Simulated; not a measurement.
A run for the program: R-PBE0/def2-TZVPPD on C2H2 (SMILES C#C) with ghost functions, monomers drawn apart or pushed together. Files ending in .json are basis or fitting sets from the Basis Set Exchange.

Input:
```yaml
crystal:
  periodic: [false, false, false]
  atoms:
    - {symbol: C, position_ang: [0.05906047, 0.53007955, -0.26258428]}
    - {symbol: C, position_ang: [-0.10872583, -0.65430356, -0.22625497]}
    - {symbol: H, position_ang: [0.20757844, 1.58185548, -0.29305975]}
    - {symbol: H, position_ang: [-0.25793945, -1.70579050, -0.19013351]}
basis:
  gaussian:
    orbitals: def2-TZVPPD.json
    ghost_atoms:
      - {symbol: Ge, position_ang: [0.01649851, 0.03843116, 3.11184956]}
      - {symbol: H, position_ang: [-0.75946374, -1.19636997, 2.63276739]}
      - {symbol: H, position_ang: [-0.00155720, 0.08054822, 4.64988230]}
      - {symbol: H, position_ang: [-0.64789692, 1.30932418, 2.56474140]}
      - {symbol: H, position_ang: [1.46954503, -0.03986501, 2.62527813]}
hamiltonian:
  xc: {name: PBE0}
scf: {lower_state_search: off}
```

It printed:

```
WARN dft: RAYON_NUM_THREADS=1 ignored (pool sized by the plan → 1); use --threads N
Functional definition: PBE0
these checks for a lower state are left out or cut short: stability, starts, cluster_reference, orbital_swaps, neighbouring_geometries, increment
integrals: 0.13 GiB planned
1042 factors; their error is unknown
mean field: 1.11 GiB planned
mean field evaluation 1: about -2098.3059 eV, gradient 4.1e1 eV
mean field evaluation 2: about -2098.2976 eV, gradient 3.9e1 eV
mean field evaluation 4: about -2102.2762 eV, gradient 9.1e-2 eV
mean field evaluation 8: about -2102.2764 eV, gradient 1.7e-2 eV
mean field -2102.27644598 eV, -77.2572344156 hartree, gradient 8.1e-7 eV, S^2 0.000000; 0 other end points of the search recorded, 0 dependent functions left out
reference -2102.27647409 eV, -77.2572354487 hartree; 7, 7 occupied and 223, 223 virtual orbitals, 1042 factors
Total energy: -2102.27647409 eV, -77.2572354487 hartree
Checks for a lower state left out: stability, starts, cluster_reference, orbital_swaps, neighbouring_geometries, increment
```

The run converged.

Cost: around 1.9 core-seconds (rough).
